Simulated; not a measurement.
BF, closed-shell singlet (the spin of the measured ground state), most abundant isotopes (11.0093 and 18.9984 u). Constants from fifth-degree fits in 1/R to seven points on the lowest solution found; no spin–orbit coupling, no relativity up to Kr; ω_e x_e and α_e move by some per cent with the fit.

Frozen-core correlation. CBS(a, b) extrapolates the correlation energy as X⁻³ and adds the Hartree–Fock energy of set b.

Programs: an electronic-structure code (Gaussian orbitals).

At CCSD(T)/CBS(aug-cc-pVQZ, aug-cc-pV5Z): B₀ = 1.4980 cm⁻¹, fundamental 1371 cm⁻¹.

Question: Taking the state as ¹Σ, work out the ideal-gas entropy and heat capacity at 298.15 K and 1 bar (rigid rotor, harmonic oscillator at the fundamental, no nuclear spin).

Answer: 
Translation: S = R(1.5 ln M + 2.5 ln T − 1.1517) with M = 30.008 u gives 151.28 J/(mol K). Rotation: q = kT/(σhcB₀) = 138.3 with σ = 1 and hc/k = 1.43878 cm K, S = R(ln q + 1) = 49.30. Vibration: u = hcν/kT = 6.617, S = R(u/(eᵘ − 1) − ln(1 − e⁻ᵘ)) = 0.08. Sum S° = 200.7 J/(mol K). C_p = 7R/2 + R u² eᵘ/(eᵘ − 1)² = 29.59 J/(mol K).

The program is a first-principles code.
